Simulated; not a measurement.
Two isomers of C4H4O: A = `C=C1C=C1O`, B = `c1ccoc1`.

Gas-phase electronic energies from the program, PBE0-D4/def2-TZVP geometries. CCSD(T)/CBS adds triple-zeta CCSD(T) − MP2 to the extrapolated MP2 energy (def2 sets, frozen cores). DFT in def2-TZVPP. B3LYP here is the variant with VWN-RPA as its local correlation; programs differ in this. One conformer a species, not always the lowest.

Task: Which is lower in electronic energy at CCSD(T)/CBS, and by how much? (Best estimate.)

Result: the program gave: B, by 249.1 kJ/mol.

Task: Give E(B) − E(A) in kJ/mol with B3LYP, PBE0-D4, PBE-D4, ωB97M-V, CCSD(T)/def2-TZVPP, r2SCAN-D4, HF/def2-TZVPP. (Estimate.)

Result: The calculation gave: B3LYP -235.5, PBE0-D4 -238.5, PBE-D4 -232.9, ωB97M-V -244.0, CCSD(T)/def2-TZVPP -251.0, r2SCAN-D4 -240.2, HF/def2-TZVPP -231.9. None reverses the order clearly.

Task: Does the order hold for the free energy at 298.15 K (harmonic terms from PBE0-D4)? (Best estimate.)

Result: The calculation gave: Yes: G(B) − G(A) = -234.6 kJ/mol, for one conformer each.

Largest T1 diagnostic: 0.013.

At CCSD(T), def2-SVP lies −8.8 kJ/mol from the extrapolated value and def2-TZVPP −1.9 kJ/mol. In def2-TZVPP, CCSD(T) changes the Hartree–Fock value by −19.1 kJ/mol (the triples alone add −3.6 kJ/mol) and MP2 changes it by −26.6 kJ/mol.

Wall-clock times of runs on species here (9 atoms): PBE0-D4/def2-TZVPP single point (2 runs), 2.4 to 6 s each; r2SCAN-D4/def2-TZVPP single point (2 runs), 4.6 to 8 s each; wB97M-V/def2-TZVPP single point (2 runs), 10 to 17 s each; PBE0-D4/def2-TZVP vibrational analysis (2 runs), 1.9 to 4.6 min each. They ran on 2 threads of Arm Neoverse V2 (where recorded). Some hosts were shared with other jobs. The program was a development build.
